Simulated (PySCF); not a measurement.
**Electronic absorption of isoxazole**

Isoxazole, C3H3NO.
Cartesian coordinates in Å at the PBE0-D3(BJ)/def2-TZVP level; atoms count from 1:
```
atom  x, y, z in Å
C1    -0.8563    0.7526    0.3752
C2     0.1996   -0.1902    0.3507
N3    -0.2382   -1.4105    0.2252
O4    -1.6063   -1.3089    0.1616
C5    -1.9551   -0.0259    0.2514
H6    -0.8038    1.8236    0.4683
H7     1.2641   -0.0204    0.4211
H8    -3.0126    0.1829    0.2131
```

Method used: PySCF 2.14.0, density-fitted response routines, TDDFT CAM-B3LYP/aug-cc-pVTZ, vertical, gas phase, core orbitals frozen in the response. Geometry: PBE0-D3(BJ)/def2-TZVP; no solvent, vibrations or thermal averaging.

Task: What does the calculation give for the low-lying excited states?

Result: 

| state | E (eV) | E (kJ/mol) | λ (nm) | f | symmetry | main configurations (H = HOMO, L = LUMO) |
| --- | --- | --- | --- | --- | --- | --- |
| S1 | 6.53 | 630 | 189.8 | 0.119 | A′ | H→L+1 (91%) |
| S2 | 6.65 | 641 | 186.6 | 0.0052 | A″ | H-2→L+1 (92%) |
| S3 | 6.93 | 668 | 179.0 | 0.020 | A″ | H→L (89%) |
| S4 | 7.29 | 703 | 170.1 | 0.028 | A′ | H-1→L+1 (72%), H→L+7 (14%) |
| S5 | 7.55 | 728 | 164.2 | 0.0020 | – | H→L+2 (85%) |
| S6 | 7.76 | 749 | 159.8 | 0.0063 | A″ | H→L+3 (68%), H-1→L (10%), H→L+5 (9%) |
| S7 | 8.08 | 779 | 153.5 | 0.015 | A″ | H-1→L (67%) |
| S8 | 8.10 | 782 | 153.0 | 0.030 | A′ | H→L+4 (91%) |
| S9 | 8.33 | 804 | 148.8 | 0.010 | A″ | H→L+5 (56%), H→L+8 (14%), H→L+3 (12%) |
| S10 | 8.40 | 810 | 147.7 | 0.092 | A′ | H-2→L (57%), H-2→L+3 (12%) |

Triplets, Tamm–Dancoff:

| state | E (eV) | λ (nm) | main configurations (H = HOMO, L = LUMO) |
| --- | --- | --- | --- |
| T1 | 4.35 | 285.1 | H→L+1 (87%) |
| T2 | 5.43 | 228.2 | H-1→L+1 (79%) |
| T3 | 5.74 | 216.1 | H-2→L+1 (86%) |
| T4 | 6.61 | 187.5 | H→L+7 (52%), H→L+13 (22%), H-1→L+1 (8%) |

The lowest singlet comes at 190 nm (630 kJ/mol) in the vacuum ultraviolet; it is of moderate strength; its leading configuration is HOMO→LUMO+1 (91%). The lowest level is also the most intense of those listed (f = 0.119). Löwdin shares by element: HOMO carbon 62%, nitrogen 24%; LUMO hydrogen 87%, carbon 6% or more. Of the 10 states listed, 7 reach f = 0.01 and none stays under 0.0005. Weighted by f, the mean energy of these states is 7.44 eV. The oscillator strengths of these states sum to 0.327; summed over the whole spectrum of an exact calculation they would give the number of electrons, 36 (Thomas–Reiche–Kuhn). Symmetry labels in Cs follow from the direction of the transition dipole and are given only for states with f of 0.002 or more. The window holds the lowest 10 singlets.

The run took 38 s of wall time on an Arm Neoverse V2 with one thread, shared host with 96 logical CPUs at a one-minute load of 54, and the process peaked at 1.1 GiB of memory.
